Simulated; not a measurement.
Input file for the program: R-B3LYP/def2-TZVPPD on CH2F2 (SMILES FCF) with ghost functions, monomers drawn apart or pushed together. Files ending in .json are basis or fitting sets from the Basis Set Exchange.

Input:
```yaml
crystal:
  periodic: [false, false, false]
  atoms:
    - {symbol: F, position_ang: [-1.13915480, 0.09661419, 4.12554139]}
    - {symbol: C, position_ang: [0.18730677, 0.06907221, 4.45998754]}
    - {symbol: F, position_ang: [0.42423815, -1.06624036, 5.17128922]}
    - {symbol: H, position_ang: [0.39881635, 0.93209165, 5.09268994]}
    - {symbol: H, position_ang: [0.77356263, 0.04247184, 3.54118735]}
basis:
  gaussian:
    orbitals: def2-TZVPPD.json
    ghost_atoms:
      - {symbol: C, position_ang: [0.59922706, 0.01699189, -0.69717942]}
      - {symbol: C, position_ang: [-0.35211841, -0.06359447, 0.02537379]}
      - {symbol: H, position_ang: [1.43727515, 0.08577140, -1.34713562]}
      - {symbol: H, position_ang: [-1.18549028, -0.13471466, 0.68289286]}
hamiltonian:
  xc: {name: B3LYP}
scf: {lower_state_search: off}
```

The log:

```
WARN dft: RAYON_NUM_THREADS=1 ignored (pool sized by the plan → 1); use --threads N
Functional definition: B3LYP
these checks for a lower state are left out or cut short: stability, starts, cluster_reference, orbital_swaps, neighbouring_geometries, increment
integrals: 0.14 GiB planned
1102 factors; their error is unknown
mean field: 1.27 GiB planned
mean field evaluation 1: about -6504.6834 eV, gradient 3.2e1 eV
mean field evaluation 2: about -6503.9902 eV, gradient 4.1e1 eV
mean field evaluation 4: about -6506.1993 eV, gradient 1.5e0 eV
mean field evaluation 8: about -6506.2035 eV, gradient 4.3e-1 eV
mean field evaluation 16: about -6506.2037 eV, gradient 4.4e-6 eV
mean field -6506.20368843 eV, -239.0985754866 hartree, gradient 4.4e-6 eV, S^2 0.000000; 0 other end points of the search recorded, 0 dependent functions left out
reference -6506.20391881 eV, -239.0985839530 hartree; 13, 13 occupied and 246, 246 virtual orbitals, 1102 factors
Total energy: -6506.20391881 eV, -239.0985839530 hartree
Checks for a lower state left out: stability, starts, cluster_reference, orbital_swaps, neighbouring_geometries, increment
```

The calculation finished and met its thresholds.

Cost: very roughly 1.4 core-seconds.
